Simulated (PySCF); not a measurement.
These 3 structures share the formula C5H8N (doublet state). Computed with PBE0-D3(BJ)/def2-SVP geometry optimisation, gas phase in PySCF 2.14.0. Energies are electronic, without zero-point or thermal terms, for one conformer each. No frequencies were run at this level. Point groups hold within 0.08 Å. The open-shell SCF solutions weren't tested for stability.

**Question.** Order them by energy at this level, lowest first, and give relative energies in kcal/mol.
A. `[CH3:1][CH:2]([CH3:3])[CH:4][C:5]#[N:6]` (doublet state) with C1–C2–C4–C5 -162°
B. `[CH2:1][C@H:2]([CH3:3])[CH2:4][C:5]#[N:6]` (doublet state) with H–C1–C2–C3 30° and -160°, C1–C2–C4–C5 64°
C. `[CH3:1][C:2]([CH3:3])[CH2:4][C:5]#[N:6]` (doublet state) with C1–C2–C4–C5 78°

**Answer.** A (0.0), C (3.8), B (11.1).

Neighbours under 5.0 kcal/mol apart (CC(C)[CH]C#N and C[C](C)CC#N) can change places with a better method, another conformer or zero-point energy. All arise from one parent by loss of a hydrogen atom (CC(C)[CH]C#N: H removed from sp3 C; C[C](C)CC#N: H removed from sp3 C; [CH2][C@H](C)CC#N: H removed from sp3 C), so the differences are those of the electronic X–H dissociation energies at this level.

| SMILES | E (Eh) | E rel (kcal/mol) | dipole (D) | point group | A, B, C (MHz) | ⟨S²⟩ |
| --- | --- | --- | --- | --- | --- | --- |
| CC(C)[CH]C#N | -249.56368 | 0.0 | 3.91 | C1 | 7636, 2035, 1724 | 0.770 |
| C[C](C)CC#N | -249.55765 | 3.8 | 3.63 | – | 5630, 2338, 2077 | 0.755 |
| [CH2][C@H](C)CC#N | -249.54599 | 11.1 | 3.81 | – | 5499, 2481, 2301 | 0.755 |

**Question.** How do the relative energies change in single points at B3LYP/IGLO-III on C N, pcH-1 on H (no added dispersion term) on the same geometries?

**Answer.** 
| SMILES | PBE0-D3(BJ)/def2-SVP (kcal/mol) | B3LYP/IGLO-III on C N, pcH-1 on H (kcal/mol) | shift |
| --- | --- | --- | --- |
| CC(C)[CH]C#N | 0.0 | 0.0 | 0.0 |
| C[C](C)CC#N | 3.8 | 4.6 | +0.8 |
| [CH2][C@H](C)CC#N | 11.1 | 11.8 | +0.7 |

Each column counts from its own lowest isomer. The order is unchanged; the largest shift is 0.8 kcal/mol.

**Question.** As an exercise, what shares would exp(−E/RT) give at 2000 K from these electronic energies alone (no entropy, no degeneracies)?

**Answer.** RT = 3.974 kcal/mol: CC(C)[CH]C#N 69.1 %, C[C](C)CC#N 26.7 %, [CH2][C@H](C)CC#N 4.2 %.

Cost: 6 timed runs behind this (inputs of 14 atoms) needed 41 to 88 s of wall time each (median 50 s), on one thread (processor not recorded).
